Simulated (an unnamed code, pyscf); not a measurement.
:N–F [triplet] + hydrogen fluoride (HF) -> :N–F [triplet] + hydrogen fluoride (HF), a four-centre exchange on the triplet surface: F–N, F–H broken, F–N, F–H formed. Single points on ωB97X-D3(BJ)/def2-SVP structures (PySCF, gas phase). Wave-function energies: unnamed code, frozen core, RHF or UHF references. In kcal/mol, from the separated reactants.

```
level                 barrier  reaction energy
--------------------  -------  ---------------
M06-2X/def2-TZVP        73.86             0.00
PBE/def2-TZVP           55.97             0.00
CCSD(T)/cc-pV(D+d)Z     69.86             0.00
CCSDT(Q)/cc-pV(D+d)Z        …             0.00
CCSD(T)/cc-pV(T+d)Z     72.86             0.00
CCSD(T)/cc-pV(Q+d)Z         …             0.00
```

**Question.** Fill in the missing entries.

**Answer.** 
- CCSDT(Q)/cc-pV(D+d)Z, barrier: 68.40
- CCSD(T)/cc-pV(Q+d)Z, barrier: 72.95

In cc-pV(D+d)Z, going from CCSD(T) to CCSDT(Q) shifts the barrier by -1.46 and the reaction energy by 0.00 kcal/mol. With HF in the quadruple-zeta basis and the correlation energy extrapolated as X⁻³ from X = 3, 4, CCSD(T) gives 72.81 and 0.00; adding the double-zeta shift gives ΔE‡ = 71.35 and ΔE = 0.00 kcal/mol, without core correlation, relativity or geometry relaxation at these levels. One saddle was located; it need not be the lowest between these sides.
